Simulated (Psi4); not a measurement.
**CAM-B3LYP/6-31G(d) (spherical functions) run of C4H8O2 (SMILES C1COCOC1)**

Aim: the energy change on altering one bond length of C4H8O2 at CAM-B3LYP/6-31G* (spherical functions), from 2 runs. 

The results are computed with Psi4 1.11.

1 further run of the same task is left out (set aside as unsound or not needed). Runs told in other sessions of the task aren't counted.

### Step 1. The structure to begin with

C4H8O2: 14 atoms, total charge 0, spin state singlet. As SMILES, `C1COCOC1`. The shape is that of a PBE0-D4/def2-TZVP optimisation. This is one conformer, not always the lowest.

Bond lengths: C1–C2 1.518 Å, C2–O3 1.414 Å, O3–C4 1.394 Å, C4–O5 1.394 Å, C1–C6 1.518 Å, O5–C6 1.414 Å, C1–H7 1.093 Å, C1–H8 1.094 Å, C2–H9 1.091 Å, C2–H10 1.102 Å, C4–H11 1.107 Å, C4–H12 1.089 Å, C6–H13 1.091 Å, C6–H14 1.102 Å. Some angles: C1–C2–O3 110.4°, C2–C1–C6 108.6°, C2–O3–C4 110.8°, O3–C4–O5 113.0°, C4–O5–C6 110.8°, C1–C6–O5 110.4°, C1–C2–H9 112.1°, C1–C2–H10 110.0°, O3–C2–H9 106.8°, O3–C2–H10 109.4°.

### Step 2. Energy and forces at CAM-B3LYP/6-31G(d) (spherical functions)

calc.in

```
memory 2200 MB

molecule {
  0 1
  C     -1.114250     0.282820    -0.376250
  C      0.009610     1.280180    -0.161890
  O      1.240390     0.735410    -0.595240
  C      1.507660    -0.466310     0.059040
  O      0.549240    -1.447800    -0.189510
  C     -0.723160    -1.034520     0.268270
  H     -1.267540     0.132130    -1.448230
  H     -2.047630     0.658190     0.053600
  H     -0.144240     2.199400    -0.728650
  H      0.081120     1.544040     0.905890
  H      1.572920    -0.284480     1.148700
  H      2.458190    -0.837990    -0.321750
  H     -1.421490    -1.835220     0.021130
  H     -0.700790    -0.925880     1.364900
  symmetry c1
}

set {
  basis 6-31G*
  puream true
  e_convergence 1e-09
  d_convergence 1e-08
  scf_type pk
  dft_radial_points 99
  dft_spherical_points 590
}

e_tot, wfn = gradient('cam-b3lyp', return_wfn=True)
oeprop(wfn, 'QUADRUPOLE', 'LOWDIN_CHARGES', 'DIPOLE', title='CAM-B3LYP')
print_variables()
```

The run is started by

```sh
$ psi4 -n 1 calc.in calc.out
```

calc.out, cut to the lines that bear on the results:

```text
[...]
  Running in c1 symmetry.
[...]
  Nuclear repulsion =  266.505431584842540
[...]
  Multiplicity = 1
[...]
  Nalpha       = 24
  Nbeta        = 24
[...]
    Number of basis functions: 100
[...]
   @RKS iter   1:  -307.33083589272894   -2.94621e-01   6.25507e-03 DIIS/ADIIS
[...]
   @RKS iter  11:  -307.52041294618613   -3.63798e-12   5.13028e-09 DIIS
[...]
    Orbital Energies [Eh]
    ---------------------
    Doubly Occupied:
       1A    -19.217033     2A    -19.217004     3A    -10.339785
       4A    -10.300040     5A    -10.300032     6A    -10.251691
       7A     -1.159603     8A     -1.087440     9A     -0.876755
      10A     -0.754942    11A     -0.751998    12A     -0.655818
      13A     -0.590054    14A     -0.562625    15A     -0.544572
      16A     -0.522807    17A     -0.510324    18A     -0.472815
      19A     -0.462955    20A     -0.420169    21A     -0.387196
      22A     -0.380575    23A     -0.329220    24A     -0.322810
[...]
  @RKS Final Energy:  -307.52041294618613
   => Energetics <=
    Nuclear Repulsion Energy =            266.5054315848425404
    One-Electron Energy =                -946.4300261008118014
    Two-Electron Energy =                 402.8522863543088874
    DFT Exchange-Correlation Energy =     -30.4481047845257677
    Empirical Dispersion Energy =           0.0000000000000000
    VV10 Nonlocal Energy =                  0.0000000000000000
    Total Energy =                       -307.5204129461861271
[...]
  -Total Gradient:
     Atom            X                  Y                   Z
    ------   -----------------  -----------------  -----------------
       1        0.003350303517    -0.000785172185     0.001481709218
       2       -0.000848153538    -0.003556059304    -0.000883964971
       3       -0.001493169377    -0.001549380015     0.002082383625
       4       -0.002999003360     0.000688278591    -0.001427651475
       5       -0.000155161888     0.002695258630     0.001295998084
       6        0.001199216468     0.002897426636    -0.002085912260
       7       -0.000188739727     0.000212477106     0.000822894162
       8        0.001268083325    -0.000440366173    -0.000211877310
       9        0.000019017592    -0.000897417127     0.000446101469
      10        0.000144752442    -0.000322788905    -0.000661264965
      11       -0.000564312893     0.000104836746    -0.000389286131
      12       -0.000519797646     0.000185436680     0.000111253589
[...]
 Multipole Moments:
 ------------------------------------------------------------------------------------
     Multipole            Electronic (a.u.)      Nuclear  (a.u.)        Total (a.u.)
 ------------------------------------------------------------------------------------
 L = 1.  Multiply by 2.5417464519 to convert [e a0] to [Debye]
 Dipole X            :          2.7842932           -3.3562657           -0.5719725
 Dipole Y            :         -1.1886016            1.4583677            0.2697661
 Dipole Z            :         -1.6530516            2.1302273            0.4771757
 Magnitude           :                                                    0.7922266
 L = 2.  Multiply by 1.3450342976 to convert [e a0^2] to [Debye ang]
 Quadrupole XX       :       -216.0363851          190.6285072          -25.4078779
 Quadrupole XY       :          0.9887109           -1.8982015           -0.9094906
[...]
```

Wall time 79 s (1 thread of Intel Xeon Platinum 8259CL at 2.50GHz (Skylake/Cascade Lake), shared host); peak memory 1.2 GiB.

### Step 3. The distorted shape: the energy at CAM-B3LYP/6-31G(d) (spherical functions)

input.json

```json
{
  "schema_name": "qcschema_input",
  "schema_version": 1,
  "molecule": {
    "schema_name": "qcschema_molecule",
    "schema_version": 2,
    "symbols": ["C", "C", "O", "C", "O", "C", "H", "H", "H", "H", "H", "H", "H", "H"],
    "geometry": [-1.44581623, 1.29098719, -0.47750167, 0.67797137, 3.17572444, -0.07241997, 3.00380849, 2.14625834, -0.89133279, 3.50887559, -0.12466334, 0.34507722, 1.69772428, -1.97941064, -0.12461421, -0.70676324, -1.19842462, 0.74046462, -1.73549235, 1.00622436, -2.50325028, -3.2096488, 2.00033368, 0.33479711, 0.38723701, 4.91279848, -1.14344115, 0.81310569, 3.67434757, 1.94539179, 3.63219912, 0.21894556, 2.40423619, 5.30511697, -0.82703675, -0.37451159, -2.68622679, -3.46806318, 0.03992991, -0.66449007, -0.99312478, 2.81279498],
    "molecular_charge": 0,
    "molecular_multiplicity": 1,
    "fix_symmetry": "c1"
  },
  "driver": "energy",
  "model": {
    "method": "cam-b3lyp",
    "basis": "6-31G*"
  },
  "keywords": {
    "puream": true,
    "e_convergence": 1e-09,
    "d_convergence": 1e-08,
    "scf_type": "pk",
    "dft_radial_points": 99,
    "dft_spherical_points": 590
  }
}
```

The run is started by

```sh
$ psi4 --qcschema input.json -n 1 --memory 2200MB
```

stdout, cut to the lines that bear on the results:

```text
[...]
  Running in c1 symmetry.
[...]
  Nuclear repulsion =  264.365985018170534
[...]
  Multiplicity = 1
[...]
  Nalpha       = 24
  Nbeta        = 24
[...]
    Number of basis functions: 100
[...]
   @RKS iter   1:  -307.23755410974400   -4.10678e-01   6.40016e-03 ADIIS/DIIS
[...]
   @RKS iter  12:  -307.44470974051944   -1.27898e-11   7.78699e-09 DIIS
[...]
    Orbital Energies [Eh]
    ---------------------
    Doubly Occupied:
       1A    -19.226935     2A    -19.223414     3A    -10.347675
       4A    -10.344741     5A    -10.307221     6A    -10.258708
       7A     -1.167347     8A     -1.094649     9A     -0.880022
      10A     -0.758542    11A     -0.746431    12A     -0.659451
      13A     -0.582799    14A     -0.568975    15A     -0.551126
      16A     -0.526291    17A     -0.509560    18A     -0.473907
      19A     -0.443370    20A     -0.417670    21A     -0.394180
      22A     -0.363665    23A     -0.334789    24A     -0.322918
[...]
  @RKS Final Energy:  -307.44470974051944
   => Energetics <=
    Nuclear Repulsion Energy =            264.3659850181705337
    One-Electron Energy =                -941.8980215321383866
    Two-Electron Energy =                 400.4278017143885791
    DFT Exchange-Correlation Energy =     -30.3404749409401973
    Empirical Dispersion Energy =           0.0000000000000000
    VV10 Nonlocal Energy =                  0.0000000000000000
    Total Energy =                       -307.4447097405194427
[...]
 Multipole Moments:
 ------------------------------------------------------------------------------------
     Multipole            Electronic (a.u.)      Nuclear  (a.u.)        Total (a.u.)
 ------------------------------------------------------------------------------------
 L = 1.  Multiply by 2.5417464519 to convert [e a0] to [Debye]
 Dipole X            :          3.2887698           -3.6535796           -0.3648098
 Dipole Y            :         -0.6087658            1.1174697            0.5087038
 Dipole Z            :         -1.5297962            2.0250076            0.4952114
 Magnitude           :                                                    0.7981855
[...]
```

The result, in JSON:

```text
{
 "driver": "energy",
 "model": {
  "method": "cam-b3lyp",
  "basis": "6-31G*"
 },
 "success": true,
 "return_result": -307.44470974051944,
 "properties": {
  "calcinfo_nbasis": 100,
  "calcinfo_nmo": 100,
  "calcinfo_nalpha": 24,
  "calcinfo_nbeta": 24,
  "calcinfo_natom": 14,
  "nuclear_repulsion_energy": 264.36598501817053,
  "return_energy": -307.44470974051944,
  "scf_one_electron_energy": -941.8980215321384,
  "scf_two_electron_energy": 400.4278017143886,
  "scf_xc_energy": -30.340474940940197,
  "scf_dipole_moment": [-0.36480983380381327, 0.5087038223150055, 0.49521136898921725],
  "scf_total_energy": -307.44470974051944,
  "scf_iterations": 12
 }
}
```

Wall time 57 s (1 thread of Intel Xeon Platinum 8259CL at 2.50GHz (Skylake/Cascade Lake), shared host); peak memory 1.2 GiB.

### Step 4. What came out

Level: CAM-B3LYP/6-31G* (spherical functions).

| quantity | value |
| --- | --- |
| first shape: total energy | -307.52041 Eh |
| first shape: dipole moment | 2.01 D |
| first shape: HOMO energy | -8.78 eV |
| first shape: LUMO energy | 3.89 eV |
| first shape: HOMO–LUMO gap | 12.68 eV |
| first shape: largest force on an atom | 0.194 eV/Å |
| distorted shape: total energy | -307.44471 Eh |
| distorted shape: dipole moment | 2.03 D |
| distorted shape: HOMO energy | -8.79 eV |
| distorted shape: LUMO energy | 1.38 eV |
| distorted shape: HOMO–LUMO gap | 10.17 eV |
| energy change with the C6–H13 bond stretched from 1.091 to 1.636 Å | 2.060 eV |

What this shows: With the C6–H13 bond stretched from 1.091 to 1.636 Å the energy rises by 2.06 eV (48 kcal/mol). The first shape isn't relaxed at this level, so the change isn't measured from a minimum.
